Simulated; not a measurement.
# triplet BH3O at 6 levels

We compute a comparison of 6 runs (U-r2SCAN/STO-3G, UB2PLYP/STO-3G, UB3LYP/STO-3G, RPA@PBE/STO-3G, UMP2/STO-3G, UCCSD/STO-3G) of triplet BH3O. 

The calculation is run with an electronic-structure code.

46 further runs of the same task are left out: 46 set aside as unsound or not needed.

### 1 The system as given

BH3O has 5 atoms, charge 0, and is taken as a triplet. As SMILES of the parent species, `BO`. The coordinates come from a PBE0-D4/def2-TZVP relaxation. That shape belongs to the parent species and isn't relaxed for this state.

Bond lengths: B1–O2 1.348 Å, B1–H3 1.196 Å, B1–H4 1.202 Å, O2–H5 0.961 Å. Angles: B1–O2–H5 113.5°, O2–B1–H3 116.8°, O2–B1–H4 120.7°, H3–B1–H4 122.5°.

### 2 A single-point energy at U-r2SCAN/STO-3G (run 1)

molecule.yaml

```yaml
crystal:
  periodic: [false, false, false]
  atoms:
    - symbol: B
      position_ang: [-0.226600, -0.352800, 0.074700]
    - symbol: O
      position_ang: [0.413500, 0.801800, 0.345900]
    - symbol: H
      position_ang: [-0.820300, -0.865500, 0.977800]
    - symbol: H
      position_ang: [-0.190600, -0.828900, -1.028100]
    - symbol: H
      position_ang: [0.874000, 1.171800, -0.411700]
basis:
  gaussian:
    orbitals: STO-3G
hamiltonian:
  xc: r2scan
accuracy: high
magnetization:
  spin_polarized: true
  initial_magnetization: 2
```

Launch:

```console
$ dft run molecule.yaml --threads 1 --pin off --max-ram 2610MiB --events-out events.jsonl --progress --plain --runs-dir runs
```

The program printed:

```text
Warning: RAYON_NUM_THREADS=1 ignored (pool sized by the plan → 1); use --threads N
Functional definition: r2SCAN
  name "r2SCAN"
  parameter k0 = 0.174
  parameter k1 = 0.065
  parameter a1 = 4.9479
  exchange = r2scan_x(k0 = k0, k1 = k1, a1 = a1)
  correlation = r2scan_c
207 factors; integrals over basis functions are off by at most 3.6e-8 eV
mean field evaluation 1: about -2726.5577 eV, gradient 1.1e1 eV
mean field evaluation 2: about -2724.4903 eV, gradient 1.8e1 eV
mean field evaluation 4: about -2727.6367 eV, gradient 4.3e-1 eV
mean field evaluation 8: about -2727.5966 eV, gradient 1.5e-2 eV
mean field evaluation 16: about -2727.5966 eV, gradient 5.2e-6 eV
mean field evaluation 32: about -2726.4070 eV, gradient 7.2e-1 eV
mean field -2727.59662534 eV, -100.2373271498 hartree, gradient 3.1e-8 eV, S^2 2.001621; 3 other end points of the search recorded, 0 dependent functions left out
reference -2727.59662610 eV, -100.2373271777 hartree; 9, 7 occupied and 4, 6 virtual orbitals, 207 factors
Total energy: -2727.59662610 eV, -100.2373271777 hartree
```

Run time: 3.9 s. Hardware: 1 thread of Arm Neoverse V1, shared host; peak memory 0.18 GiB.

### 3 The energy at UB2PLYP/STO-3G (run 2)

in.yaml

```yaml
crystal:
  periodic: [false, false, false]
  atoms:
    - symbol: B
      position_ang: [-0.226600, -0.352800, 0.074700]
    - symbol: O
      position_ang: [0.413500, 0.801800, 0.345900]
    - symbol: H
      position_ang: [-0.820300, -0.865500, 0.977800]
    - symbol: H
      position_ang: [-0.190600, -0.828900, -1.028100]
    - symbol: H
      position_ang: [0.874000, 1.171800, -0.411700]
basis:
  gaussian:
    orbitals: STO-3G
correlation:
  frozen_orbitals: {B: 1, H: 0, O: 1}
total_charge: 0
accuracy: high
hamiltonian:
  xc: {name: B2PLYP}
magnetization:
  spin_polarized: true
  initial_magnetization: 2
```

Launch:

```console
$ dft run in.yaml --threads 1 --pin off --max-ram 2610MiB --events-out events.jsonl --progress --plain --runs-dir runs
```

The program printed:

```text
Warning: RAYON_NUM_THREADS=1 ignored (pool sized by the plan → 1); use --threads N
Functional definition: B2PLYP
  name "B2PLYP"
  parameter a = 0.53
  parameter c = 0.27
  exchange = (1 - a)*b88_x + a*exact_x
  correlation = (1 - c)*lyp_c + c*(mp2_os + mp2_ss)
207 factors; integrals over basis functions are off by at most 3.6e-8 eV
mean field evaluation 1: about -2722.7879 eV, gradient 7.9e0 eV
mean field evaluation 2: about -2722.8035 eV, gradient 7.9e0 eV
mean field evaluation 4: about -2723.4061 eV, gradient 1.4e0 eV
mean field evaluation 8: about -2723.4228 eV, gradient 3.6e-2 eV
mean field evaluation 16: about -2723.4223 eV, gradient 9.8e-5 eV
mean field evaluation 32: about -2723.4043 eV, gradient 1.1e0 eV
mean field -2723.42232050 eV, -100.0839242766 hartree, gradient 8.6e-8 eV, S^2 2.003530; 2 other end points of the search recorded, 0 dependent functions left out
2 core orbitals not correlated: weight in the atoms' cores, before any rotation towards them, 1.000 or more for the frozen orbitals, at most 0.000 for the correlated occupied ones
reference -2723.42233588 eV, -100.0839248415 hartree; 7, 5 occupied and 4, 6 virtual orbitals, 207 factors
second order -2.61483584 eV of doubles, -0.00000000 eV of singles
Total energy: -2724.12834155 eV, -100.1098700716 hartree
```

It took 2.1 s on 1 thread of Arm Neoverse V1, shared host; peak memory 0.11 GiB.

Runs 3 to 4 aren't shown in full; the table further down has their settings and results.

### 4 A single-point energy at UMP2/STO-3G (run 5)

job.yaml

```yaml
crystal:
  periodic: [false, false, false]
  atoms:
    - symbol: B
      position_ang: [-0.226600, -0.352800, 0.074700]
    - symbol: O
      position_ang: [0.413500, 0.801800, 0.345900]
    - symbol: H
      position_ang: [-0.820300, -0.865500, 0.977800]
    - symbol: H
      position_ang: [-0.190600, -0.828900, -1.028100]
    - symbol: H
      position_ang: [0.874000, 1.171800, -0.411700]
basis:
  gaussian:
    orbitals: STO-3G
magnetization:
  spin_polarized: true
  initial_magnetization: 2
correlation:
  method: mp2
  frozen_orbitals: {B: 1, H: 0, O: 1}
accuracy: high
```

Launch:

```console
$ dft run job.yaml --threads 1 --pin off --max-ram 2610MiB --events-out events.jsonl --progress --plain --runs-dir runs
```

The program printed:

```text
Warning: RAYON_NUM_THREADS=1 ignored (pool sized by the plan → 1); use --threads N
Functional definition: HF
  name "HF"
  exchange = exact_x
  correlation = 0
207 factors; integrals over basis functions are off by at most 3.6e-8 eV
mean field evaluation 1: about -2712.0103 eV, gradient 9.8e0 eV
mean field evaluation 2: about -2712.0754 eV, gradient 9.8e0 eV
mean field evaluation 4: about -2713.0131 eV, gradient 1.2e0 eV
mean field evaluation 8: about -2713.2616 eV, gradient 8.9e-1 eV
mean field evaluation 16: about -2713.8461 eV, gradient 1.2e-4 eV
mean field evaluation 32: about -2713.5069 eV, gradient 3.7e0 eV
mean field -2713.84607160 eV, -99.7320036205 hartree, gradient 2.7e-8 eV, S^2 2.017564; 4 other end points of the search recorded, 0 dependent functions left out
2 core orbitals not correlated: weight in the atoms' cores, before any rotation towards them, 1.000 or more for the frozen orbitals, at most 0.000 for the correlated occupied ones
reference -2713.84607160 eV, -99.7320036205 hartree; 7, 5 occupied and 4, 6 virtual orbitals, 207 factors
second order -1.35238797 eV of doubles, -0.00000000 eV of singles
Total energy: -2715.19845957 eV, -99.7817029616 hartree
```

Wall time 0.1 s (1 thread of Arm Neoverse V1, shared host).

### 5 A single-point energy at UCCSD/STO-3G (run 6)

input.yaml

```yaml
crystal:
  periodic: [false, false, false]
  atoms:
    - {symbol: B, position_ang: [-0.226600, -0.352800, 0.074700]}
    - {symbol: O, position_ang: [0.413500, 0.801800, 0.345900]}
    - {symbol: H, position_ang: [-0.820300, -0.865500, 0.977800]}
    - {symbol: H, position_ang: [-0.190600, -0.828900, -1.028100]}
    - {symbol: H, position_ang: [0.874000, 1.171800, -0.411700]}
basis:
  gaussian:
    orbitals: STO-3G
correlation:
  method: ccsd
  frozen_orbitals: {B: 1, H: 0, O: 1}
accuracy: high
scf:
  omitted_lower_state_checks: [cluster_reference, increment]
magnetization:
  spin_polarized: true
  initial_magnetization: 2
```

Launch:

```console
$ dft run input.yaml --threads 1 --pin off --max-ram 2610MiB --events-out events.jsonl --progress --plain --runs-dir runs
```

The program printed:

```text
Warning: RAYON_NUM_THREADS=1 ignored (pool sized by the plan → 1); use --threads N
[... 13 lines left out ...]
2 core orbitals not correlated: weight in the atoms' cores, before any rotation towards them, 1.000 or more for the frozen orbitals, at most 0.000 for the correlated occupied ones
[... 33 lines left out ...]
Total energy: -2715.85453533 eV, -99.8058133009 hartree
Checks for a lower state left out: cluster_reference, increment
```

Run time: 0.18 s. Hardware: 1 thread of Arm Neoverse V1, shared host.

### 6 Overview of the runs

```csv
run,level,frozen core orbitals,energy (Eh),⟨S²⟩,wall time
1,U-r2SCAN/STO-3G,–,-100.237327,2.002,3.9 s
2,UB2PLYP/STO-3G,2,-100.109870,2.004,2.1 s
3,UB3LYP/STO-3G,–,-100.280093,2.001,1.4 s
4,RPA@PBE/STO-3G,2,-99.883366,2.001,1.6 s
5,UMP2/STO-3G,2,-99.781703,2.018,0.1 s
6,UCCSD/STO-3G,2,-99.805813,2.018,0.18 s
```

### 7 What came out

| quantity | value |
| --- | --- |
| run 6: total energy | -99.80581 Eh |
| run 6: correlation energy (2 core orbitals frozen) | -73.8 mEh |
| run 6: ⟨S²⟩ of the reference determinant | 2.018 |
| run 6: T1 diagnostic | 0.006 |

**Reading.** Totals of different functionals can't be ranked against each other. In runs 1, 2, 3, 4, 5, 6 the basis is minimal, so the values are rough. All runs together took 9.3 s, the longest 3.9 s.
